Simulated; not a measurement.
System: BF, net charge 0, singlet state. 
Geometry from a B3LYP-D3(BJ)/def2-TZVP optimisation:
```
B
F 1 1.2649
```
Charge 0, spin multiplicity 1.

Quantity: vertical ionisation energy (to the doublet state of charge +1; each state is the SCF solution reached for its spin), in eV. Correlated levels leave the core frozen unless marked. Open shells are spin-unrestricted. Spin-orbit coupling is left out. Non-relativistic. Basis-set limits of correlation are two-point, X^-3; Hartree-Fock from the larger set.

CCSD(T)/CBS(aug-cc-pVTZ,aug-cc-pVQZ) gives 11.18 eV.

### Question
Another calculation gave 11.15 eV. Which level was it?
A) BHLYP/def2-TZVPD
B) wB97M-V/def2-TZVPD
C) PBE/def2-TZVPD
D) r2SCAN/def2-TZVPD

### Answer
B, wB97M-V/def2-TZVPD. The others give 10.88 (PBE), 10.74 (r2SCAN), 11.00 (BHLYP) eV.
